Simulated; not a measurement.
in.yaml

```yaml
crystal:
  periodic: [false, false, false]
  atoms:
    - {symbol: Si, position_ang: [0.000000, 0.000000, 0.119978]}
    - {symbol: N, position_ang: [0.000000, 0.000000, -1.436957]}
    - {symbol: H, position_ang: [0.000000, 0.000000, 1.316978]}
basis:
  gaussian: {orbitals: cc-pVDZ}
correlation: {method: sc_nevpt2, electrons: valence, active_space: {window: {electrons: 2, orbitals: 2}, states: [{multiplicity: 1, weights: [1, 1]}], root: 5}}
```

```sh
$ dft run in.yaml --threads 1 --pin off --events-out ev --progress --plain --max-ram 2393MiB
```

**Question.** One thing in this input was set wrong on purpose, beside settings that are merely unusual. What is the gravest fault, and what does the program do?

**Answer.** Root beyond the states. How the run ends: refused.
```
Error: the active space averages no state 5, counted from zero
```

Time and hardware: the run behind this (3 atoms in its input) lasted 0.03 s of wall time on one thread of Arm Neoverse V1. The host was shared with other jobs. The program was a development build.
